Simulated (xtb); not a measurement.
**C2H2ClFO (SMILES FC1OC1Cl): GFN2-xTB (ALPB furane)**

We compute charged excitations of C2H2ClFO. 

The calculation is run with xtb 6.7.1.

5 further runs of the same task are left out: 1 that didn't finish, 4 set aside as unsound or not needed.

### 1 Starting point

C2H2ClFO has 7 atoms, charge 0, and is taken as a singlet. SMILES: `FC1OC1Cl`. The shape was relaxed beforehand at GFN2-xTB.

Bond lengths: F1–C2 1.348 Å, C2–O3 1.373 Å, C2–C4 1.461 Å, O3–C4 1.388 Å, C4–Cl5 1.750 Å, C2–H6 1.084 Å, C4–H7 1.083 Å. Some angles: F1–C2–O3 116.0°, F1–C2–C4 118.6°, O3–C2–C4 58.6°, C2–O3–C4 63.9°, C2–C4–O3 57.5°, C2–C4–Cl5 119.4°, O3–C4–Cl5 117.2°, F1–C2–H6 111.5°, O3–C2–H6 119.1°, C4–C2–H6 123.4°.

### 2 Charged excitations at GFN2-xTB (ALPB furane)

File struc.sdf:

```

     RDKit          3D

  7  7  0  0  0  0  0  0  0  0999 V2000
   -1.4787   -0.2081    1.0912 F   0  0  0  0  0  0  0  0  0  0  0  0
   -0.3609    0.3263    0.5598 C   0  0  1  0  0  0  0  0  0  0  0  0
    0.8013   -0.3709    0.7792 O   0  0  0  0  0  0  0  0  0  0  0  0
    0.3124   -0.3919   -0.5201 C   0  0  2  0  0  0  0  0  0  0  0  0
    1.2063    0.5093   -1.7253 Cl  0  0  0  0  0  0  0  0  0  0  0  0
   -0.3529    1.4063    0.6549 H   0  0  0  0  0  0  0  0  0  0  0  0
   -0.0663   -1.3391   -0.8852 H   0  0  0  0  0  0  0  0  0  0  0  0
  2  1  1  0
  3  2  1  0
  4  3  1  0
  4  2  1  0
  5  4  1  0
  2  6  1  6
  4  7  1  6
M  END
$$$$
```

Started as:

```bash
$ xtb struc.sdf --gfn 2 --uhf 0 -v --wbo --alpb furane --vipea --parallel 1 > xtb.out 2> xtb.err
```

The program printed:

```text
* xtb version 6.7.1
[...]
      * Solvation model:               ALPB
        Solvent                        furane
[...]
        Solvent mass                       6.8070E+01 g/mol
[...]
          :  # basis functions                  28          :
[...]
          :  # electrons                        30          :
[...]
          :  Hamiltonian                  GFN2-xTB          :
[...]
          :  net charge                          0          :
          :  unpaired electrons                  0          :
[...]
   *** convergence criteria satisfied after 12 iterations ***
[...]
         ::                     SUMMARY                     ::
         :::::::::::::::::::::::::::::::::::::::::::::::::::::
         :: total energy             -18.621348719367 Eh    ::
         :: total w/o Gsasa/hb       -18.618710198609 Eh    ::
         :: gradient norm              0.006280419767 Eh/a0 ::
         :: HOMO-LUMO gap              7.003444306260 eV    ::
         ::.................................................::
         :: HOMO orbital eigv.       -12.203108426762 eV    ::
         :: LUMO orbital eigv.        -5.199664120502 eV    ::
         ::.................................................::
         :: SCC energy               -18.710670164227 Eh    ::
         :: -> isotropic ES            0.038178986939 Eh    ::
         :: -> anisotropic ES          0.000748712785 Eh    ::
         :: -> anisotropic XC         -0.006682850653 Eh    ::
         :: -> dispersion             -0.003382494186 Eh    ::
         :: -> Gsolv                  -0.006484512779 Eh    ::
         ::    -> Gelec               -0.003845992021 Eh    ::
[...]
        16        1.0000           -0.0965700              -2.6278 (HOMO)
        17                         -0.0352322              -0.9587 (LUMO)
[...]
     #   Z          covCN         q      C6AA      α(0)
     1   9 F        0.784    -0.292    12.230     4.131
     2   6 C        3.557     0.280    17.107     6.036
     3   8 O        1.709    -0.413    21.090     6.200
     4   6 C        3.646     0.105    19.167     6.292
     5  17 Cl       0.911    -0.638   120.878    16.820
     6   1 H        0.925     0.016     2.801     2.617
     7   1 H        0.925    -0.057     4.274     3.233
[...]
     #   Z sym  total        # sym  WBO       # sym  WBO       # sym  WBO
 ---------------------------------------------------------------------------
     1   9 F    0.994 --     2 C    0.891
     2   6 C    3.803 --     3 O    0.966     6 H    0.957     4 C    0.955
                             1 F    0.891
     3   8 O    1.979 --     2 C    0.966     4 C    0.894
     4   6 C    3.580 --     7 H    0.958     2 C    0.955     3 O    0.894
                             5 Cl   0.735
     5  17 Cl   0.834 --     4 C    0.735
     6   1 H    1.000 --     2 C    0.957
     7   1 H    0.996 --     4 C    0.958
 ---------------------------------------------------------------------------
molecular dipole:
                 x           y           z       tot (Debye)
 q only:       -1.396       0.072       1.176
   full:       -2.053      -0.641       2.335       8.069
molecular quadrupole (traceless):
[...]
          | TOTAL ENERGY              -18.766052756530 Eh   |
          | GRADIENT NORM               0.214340320552 Eh/α |
          | HOMO-LUMO GAP               1.669087016566 eV   |
           -------------------------------------------------
[...]
```

Standard error:

```text
normal termination of xtb
```

Run time: 0.038 s. Hardware: 1 thread of Intel Xeon 6975P-C (Granite Rapids), shared host.

### 3 Outcome

At GFN2-xTB (ALPB furane):

| quantity | value |
| --- | --- |
| total energy | -18.62135 Eh |
| dispersion energy | -8.88 kJ/mol |
| solvent term in the energy | -17.0 kJ/mol |
| vertical ionisation energy (program's own) | 9.06 eV |
| vertical electron affinity (program's own) | -0.91 eV |
